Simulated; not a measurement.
# Nudged elastic band run: CH₃BN, charge -1

Input:

```yaml
crystal:
  periodic: [false, false, false]
  atoms:
    - { symbol: B, position_ang: [-0.611011, 0.113209, -0.241091] }
    - { symbol: C, position_ang: [0.871549, -0.098957, 0.160897] }
    - { symbol: "N", position_ang: [0.091662, -0.38613, 1.113746] }
    - { symbol: H, position_ang: [-1.220046, -0.727739, -0.929625] }
    - { symbol: H, position_ang: [-1.120205, 1.250245, -0.251718] }
    - { symbol: H, position_ang: [1.988041, -0.150618, 0.147791] }
total_charge: -1
basis:
  gaussian: { orbitals: def2-SVP }
hamiltonian:
  xc: pbe0
neb:
  order_check: false
  images: 7
  f_tol: 0.03
  max_iterations: 60
  final_atoms:
    - { symbol: B, position_ang: [-0.63769585, 0.09103555, -0.17150444] }
    - { symbol: C, position_ang: [0.78508577, -0.17186354, 0.38646268] }
    - { symbol: "N", position_ang: [0.82868576, 0.23552027, -0.80966461] }
    - { symbol: H, position_ang: [-1.35848793, -0.84492298, -0.56708457] }
    - { symbol: H, position_ang: [-1.25941062, 1.13322613, 0.110481] }
    - { symbol: H, position_ang: [1.64181287, -0.44298542, 1.05130994] }
  initial_path:
    images:
      - { positions_ang: [[-0.611011, 0.113209, -0.241091], [0.871549, -0.098957, 0.160897], [0.091662, -0.38613, 1.113746], [-1.220046, -0.727739, -0.929625], [-1.120205, 1.250245, -0.251718], [1.988041, -0.150618, 0.147791]] }
      - { positions_ang: [[-0.63829389, 0.1141072, -0.24395848], [0.83599516, -0.1022628, 0.17419139], [0.5203183, -0.28129796, 0.73072925], [-1.25722789, -0.73173669, -0.88642495], [-1.15225321, 1.23377436, -0.21848557], [1.69145153, -0.23257411, 0.44394835]] }
      - { positions_ang: [[-0.66557677, 0.11500541, -0.24682596], [0.80044131, -0.1055686, 0.18748579], [0.9489746, -0.17646593, 0.34771249], [-1.29440978, -0.73573437, -0.84322489], [-1.18430141, 1.21730371, -0.18525314], [1.39486206, -0.31453022, 0.7401057]] }
      - { positions_ang: [[-0.69285966, 0.11590361, -0.24969344], [0.76488747, -0.10887439, 0.20078018], [1.37763089, -0.07163389, -0.03530426], [-1.33159168, -0.73973206, -0.80002484], [-1.21634962, 1.20083307, -0.1520207], [1.09827259, -0.39648633, 1.03626305]] }
      - { positions_ang: [[-0.72014255, 0.11680181, -0.25256091], [0.72933363, -0.11218019, 0.21407457], [1.80628719, 0.03319814, -0.41832101], [-1.36877357, -0.74372975, -0.75682478], [-1.24839782, 1.18436242, -0.11878827], [0.80168312, -0.47844243, 1.3324204]] }
      - { positions_ang: [[-0.69953087, 0.11036024, -0.23229679], [0.74327166, -0.12710103, 0.2571716], [1.56188683, 0.08377867, -0.51615691], [-1.36620216, -0.76902806, -0.70938973], [-1.25115102, 1.17157835, -0.06147096], [1.01171556, -0.46957818, 1.26214279]] }
      - { positions_ang: [[-0.6789192, 0.10391868, -0.21203268], [0.7572097, -0.14202187, 0.30026863], [1.31748648, 0.13435921, -0.61399281], [-1.36363075, -0.79432636, -0.66195468], [-1.25390422, 1.15879428, -0.00415364], [1.22174799, -0.46071393, 1.19186517]] }
      - { positions_ang: [[-0.65830752, 0.09747711, -0.19176856], [0.77114774, -0.15694271, 0.34336566], [1.07308612, 0.18493974, -0.71182871], [-1.36105934, -0.81962467, -0.61451963], [-1.25665742, 1.1460102, 0.05316368], [1.43178043, -0.45184968, 1.12158756]] }
      - { positions_ang: [[-0.63769585, 0.09103555, -0.17150444], [0.78508577, -0.17186354, 0.38646268], [0.82868576, 0.23552027, -0.80966461], [-1.35848793, -0.84492298, -0.56708457], [-1.25941062, 1.13322613, 0.110481], [1.64181287, -0.44298542, 1.05130994]] }
```

Launched with:

```bash
$ dft run input.yaml --threads 1 --pin off --max-ram 2048MiB --backend cpu --events-out ev --progress --plain --runs-dir out
```

Output, in part (warnings, iteration lines):

```
NEB end point (image 0): max|allowed force component| = 2.657e-3 eV/Å (the criterion of neb.relax_end_points is 1.000e-2)
NEB end point (image 8): max|allowed force component| = 1.731e-3 eV/Å (the criterion of neb.relax_end_points is 1.000e-2)
NEB iter   1: max|band force component| = 5.435e3 eV/Å  barrier→ = 911.4951 eV  barrier← = 911.4951 eV  Δτ_max = 0.2000 Å  (223 SCF iters)
NEB iter   2: max|band force component| = 1.726e3 eV/Å  barrier→ = 398.6179 eV  barrier← = 398.6179 eV  Δτ_max = 0.2000 Å  (229 SCF iters)
NEB iter   3: max|band force component| = 1.145e3 eV/Å  barrier→ = 288.0471 eV  barrier← = 288.0471 eV  Δτ_max = 0.2000 Å  (204 SCF iters)
NEB iter   4: max|band force component| = 6.221e2 eV/Å  barrier→ = 167.4859 eV  barrier← = 167.4859 eV  Δτ_max = 0.1959 Å  (215 SCF iters)
NEB iter   5: max|band force component| = 4.087e2 eV/Å  barrier→ = 85.3145 eV  barrier← = 85.3145 eV  Δτ_max = 0.1954 Å  (214 SCF iters)
NEB iter   6: max|band force component| = 1.489e2 eV/Å  barrier→ = 30.4502 eV  barrier← = 30.4502 eV  Δτ_max = 0.2000 Å  (220 SCF iters)
NEB iter   7: max|band force component| = 1.902e2 eV/Å  barrier→ = 41.8145 eV  barrier← = 41.8145 eV  Δτ_max = 0.1013 Å  (229 SCF iters)
NEB iter   8: max|band force component| = 1.184e2 eV/Å  barrier→ = 29.7205 eV  barrier← = 29.7205 eV  Δτ_max = 0.1055 Å  (209 SCF iters)
NEB iter   9: max|band force component| = 8.560e1 eV/Å  barrier→ = 22.8823 eV  barrier← = 22.8823 eV  Δτ_max = 0.1011 Å  (220 SCF iters)
NEB iter  10: max|band force component| = 2.994e1 eV/Å  barrier→ = 10.4655 eV  barrier← = 10.4655 eV  Δτ_max = 0.2000 Å  (230 SCF iters)
NEB iter  11: max|band force component| = 2.136e1 eV/Å  barrier→ = 7.2969 eV  barrier← = 7.2969 eV  Δτ_max = 0.2000 Å  (242 SCF iters)
NEB iter  12: max|band force component| = 1.140e1 eV/Å  barrier→ = 4.3076 eV  barrier← = 4.3076 eV  Δτ_max = 0.2000 Å  (215 SCF iters)
NEB iter  13: max|band force component| = 5.894e0 eV/Å  barrier→ = 4.8488 eV  barrier← = 4.8488 eV  Δτ_max = 0.2000 Å  (228 SCF iters)
NEB iter  14: max|band force component| = 5.665e0 eV/Å  barrier→ = 3.9924 eV  barrier← = 3.9924 eV  Δτ_max = 0.1068 Å  (228 SCF iters)
NEB iter  15: max|band force component| = 5.302e0 eV/Å  barrier→ = 3.3727 eV  barrier← = 3.3727 eV  Δτ_max = 0.1010 Å  (222 SCF iters)
NEB iter  16: max|band force component| = 3.268e0 eV/Å  barrier→ = 2.9066 eV  barrier← = 2.9066 eV  Δτ_max = 0.1960 Å  (206 SCF iters)
NEB iter  17: max|band force component| = 2.573e0 eV/Å  barrier→ = 2.8411 eV  barrier← = 2.8411 eV  Δτ_max = 0.1975 Å  (210 SCF iters)
NEB iter  18: max|band force component| = 2.112e0 eV/Å  barrier→ = 2.3568 eV  barrier← = 2.3568 eV  Δτ_max = 0.1998 Å  (209 SCF iters)
NEB iter  19: max|band force component| = 2.871e0 eV/Å  barrier→ = 2.0793 eV  barrier← = 2.0793 eV  Δτ_max = 0.1023 Å  (220 SCF iters)
NEB iter  20: max|band force component| = 1.076e0 eV/Å  barrier→ = 2.0304 eV  barrier← = 2.0304 eV  Δτ_max = 0.2000 Å  (203 SCF iters)
NEB iter  21: max|band force component| = 1.859e0 eV/Å  barrier→ = 2.0191 eV  barrier← = 2.0191 eV  Δτ_max = 0.0952 Å  (198 SCF iters)
NEB iter  22: max|band force component| = 2.024e0 eV/Å  barrier→ = 2.0110 eV  barrier← = 2.0110 eV  Δτ_max = 0.1010 Å  (188 SCF iters)
NEB iter  23: max|band force component| = 1.960e0 eV/Å  barrier→ = 2.0144 eV  barrier← = 2.0144 eV  Δτ_max = 0.1722 Å  (192 SCF iters)
NEB iter  24: max|band force component| = 1.063e0 eV/Å  barrier→ = 2.0298 eV  barrier← = 2.0298 eV  Δτ_max = 0.1989 Å  (197 SCF iters)
NEB iter  25: max|band force component| = 1.072e0 eV/Å  barrier→ = 2.0196 eV  barrier← = 2.0196 eV  Δτ_max = 0.2000 Å  (210 SCF iters)
NEB iter  26: max|band force component| = 8.224e-1 eV/Å  barrier→ = 2.0246 eV  barrier← = 2.0246 eV  Δτ_max = 0.2000 Å  (215 SCF iters)
NEB iter  27: max|band force component| = 1.855e0 eV/Å  barrier→ = 1.9324 eV  barrier← = 1.9324 eV  Δτ_max = 0.0998 Å  (211 SCF iters)
NEB iter  28: max|band force component| = 6.802e-1 eV/Å  barrier→ = 1.9830 eV  barrier← = 1.9830 eV  Δτ_max = 0.0425 Å  (202 SCF iters)
NEB iter  29: max|band force component| = 7.173e-1 eV/Å  barrier→ = 1.9361 eV  barrier← = 1.9361 eV  Δτ_max = 0.0211 Å  (191 SCF iters)
NEB iter  30: max|band force component| = 5.325e-1 eV/Å  barrier→ = 1.9392 eV  barrier← = 1.9392 eV  Δτ_max = 0.0212 Å  (187 SCF iters)
NEB iter  31: max|band force component| = 4.315e-1 eV/Å  barrier→ = 1.9272 eV  barrier← = 1.9272 eV  CI = image 6  Δτ_max = 0.0423 Å  (189 SCF iters)
NEB iter  32: max|band force component| = 7.949e-1 eV/Å  barrier→ = 1.9708 eV  barrier← = 1.9708 eV  CI = image 6  Δτ_max = 0.0211 Å  (183 SCF iters)
NEB iter  33: max|band force component| = 9.313e-1 eV/Å  barrier→ = 1.9896 eV  barrier← = 1.9896 eV  CI = image 6  Δτ_max = 0.0422 Å  (175 SCF iters)
NEB iter  34: max|band force component| = 1.077e0 eV/Å  barrier→ = 1.9991 eV  barrier← = 1.9991 eV  CI = image 6  Δτ_max = 0.0851 Å  (176 SCF iters)
NEB iter  35: max|band force component| = 1.198e0 eV/Å  barrier→ = 1.9922 eV  barrier← = 1.9922 eV  CI = image 6  Δτ_max = 0.1680 Å  (190 SCF iters)
NEB iter  36: max|band force component| = 1.797e0 eV/Å  barrier→ = 2.1626 eV  barrier← = 2.1626 eV  CI = image 6  Δτ_max = 0.2000 Å  (195 SCF iters)
NEB iter  37: max|band force component| = 1.884e0 eV/Å  barrier→ = 2.2110 eV  barrier← = 2.2110 eV  CI = image 6  Δτ_max = 0.2000 Å  (219 SCF iters)
NEB iter  38: max|band force component| = 2.053e0 eV/Å  barrier→ = 2.3638 eV  barrier← = 2.3638 eV  CI = image 6  Δτ_max = 0.1987 Å  (211 SCF iters)
NEB iter  39: max|band force component| = 2.586e0 eV/Å  barrier→ = 2.6028 eV  barrier← = 2.6028 eV  CI = image 6  Δτ_max = 0.1008 Å  (207 SCF iters)
NEB iter  40: max|band force component| = 2.662e0 eV/Å  barrier→ = 2.8073 eV  barrier← = 2.8073 eV  CI = image 6  Δτ_max = 0.2000 Å  (199 SCF iters)
NEB iter  41: max|band force component| = 4.175e0 eV/Å  barrier→ = 2.5360 eV  barrier← = 2.5360 eV  CI = image 6  Δτ_max = 0.1007 Å  (211 SCF iters)
NEB iter  42: max|band force component| = 4.753e0 eV/Å  barrier→ = 2.3242 eV  barrier← = 2.3242 eV  CI = image 6  Δτ_max = 0.2000 Å  (195 SCF iters)
NEB iter  43: max|band force component| = 5.878e0 eV/Å  barrier→ = 2.1639 eV  barrier← = 2.1639 eV  CI = image 6  Δτ_max = 0.1962 Å  (195 SCF iters)
NEB iter  44: max|band force component| = 4.555e0 eV/Å  barrier→ = 2.3049 eV  barrier← = 2.3049 eV  CI = image 4  Δτ_max = 0.2000 Å  (198 SCF iters)
NEB iter  45: max|band force component| = 2.258e0 eV/Å  barrier→ = 1.9042 eV  barrier← = 1.9042 eV  CI = image 7  Δτ_max = 0.2000 Å  (200 SCF iters)
NEB iter  46: max|band force component| = 2.469e0 eV/Å  barrier→ = 1.9071 eV  barrier← = 1.9071 eV  CI = image 7  Δτ_max = 0.2000 Å  (197 SCF iters)
NEB iter  47: max|band force component| = 3.042e0 eV/Å  barrier→ = 2.1643 eV  barrier← = 2.1643 eV  CI = image 4  Δτ_max = 0.1059 Å  (199 SCF iters)
NEB iter  48: max|band force component| = 3.340e0 eV/Å  barrier→ = 1.9023 eV  barrier← = 1.9023 eV  CI = image 7  Δτ_max = 0.1968 Å  (206 SCF iters)
NEB iter  49: max|band force component| = 3.537e0 eV/Å  barrier→ = 2.4772 eV  barrier← = 2.4772 eV  CI = image 4  Δτ_max = 0.1883 Å  (214 SCF iters)
NEB iter  50: max|band force component| = 3.658e0 eV/Å  barrier→ = 1.9070 eV  barrier← = 1.9070 eV  CI = image 7  Δτ_max = 0.1933 Å  (204 SCF iters)
NEB iter  51: max|band force component| = 3.652e0 eV/Å  barrier→ = 1.9925 eV  barrier← = 1.9925 eV  CI = image 5  Δτ_max = 0.2000 Å  (197 SCF iters)
NEB iter  52: max|band force component| = 2.535e0 eV/Å  barrier→ = 2.1935 eV  barrier← = 2.1935 eV  CI = image 4  Δτ_max = 0.1999 Å  (214 SCF iters)
NEB iter  53: max|band force component| = 3.747e0 eV/Å  barrier→ = 1.9641 eV  barrier← = 1.9641 eV  CI = image 5  Δτ_max = 0.1985 Å  (212 SCF iters)
NEB iter  54: max|band force component| = 1.938e0 eV/Å  barrier→ = 1.9822 eV  barrier← = 1.9822 eV  CI = image 4  Δτ_max = 0.2000 Å  (212 SCF iters)
NEB iter  55: max|band force component| = 4.296e0 eV/Å  barrier→ = 1.9975 eV  barrier← = 1.9974 eV  CI = image 5  Δτ_max = 0.2000 Å  (215 SCF iters)
NEB iter  56: max|band force component| = 2.967e0 eV/Å  barrier→ = 1.8988 eV  barrier← = 1.8988 eV  CI = image 7  Δτ_max = 0.2000 Å  (198 SCF iters)
NEB iter  57: max|band force component| = 3.459e0 eV/Å  barrier→ = 2.4476 eV  barrier← = 2.4476 eV  CI = image 4  Δτ_max = 0.2000 Å  (203 SCF iters)
NEB iter  58: max|band force component| = 4.674e0 eV/Å  barrier→ = 2.6929 eV  barrier← = 2.6929 eV  CI = image 5  Δτ_max = 0.2000 Å  (210 SCF iters)
NEB iter  59: max|band force component| = 4.427e0 eV/Å  barrier→ = 3.7152 eV  barrier← = 3.7152 eV  CI = image 5  Δτ_max = 0.2000 Å  (218 SCF iters)
NEB iter  60: max|band force component| = 4.667e0 eV/Å  barrier→ = 3.8541 eV  barrier← = 3.8541 eV  CI = image 5  Δτ_max = 0.1945 Å  (215 SCF iters)
Error: NEB band did not converge after 60 iterations: max|band force component| = 4.67e0 eV/Å (threshold 3.0e-2); raise `neb.max_iterations` in a new run, which can start from the last band evaluated (`neb.initial_path`, with `crystal.atoms` and `neb.final_atoms` set to its first and last images), …
```

It did not converge within its limit. The band didn't meet its force threshold, so its energies are provisional: the largest band force was still 4.67 eV/Å, and over the last iterations the top moved between 2.69 and 3.85 eV. Neighbouring images lie up to 2.1 Å apart, so the band is torn or far too coarse. Inner images lie below an end point, which means an intermediate or an end that isn't the lowest structure nearby. Limits of this set-up: an anion without diffuse functions, the dipole of an ion depends on the origin.

Final band (atoms are numbered from 1 in the order of the input):

| image | path coordinate (Å) | energy (eV) | angle B1–C2–N3 (°) |
| --- | --- | --- | --- |
| 0 | 0.00 | 0.00 | 69 |
| 1 | 0.73 | 1.73 | 112 |
| 2 | 1.45 | 1.38 | 162 |
| 3 | 2.18 | 0.33 | 164 |
| 4 | 2.91 | 2.67 | 153 |
| 5 | 4.95 | 3.85 | 107 |
| 6 | 7.06 | -1.88 | 175 |
| 7 | 9.18 | 1.89 | 132 |
| 8 | 11.29 | 0.00 | 69 |

Run time: 5 min on 1 thread of Intel(R) Xeon(R) 6975P-C (Granite Rapids), with other jobs on the host, peak memory 0.12 GiB.
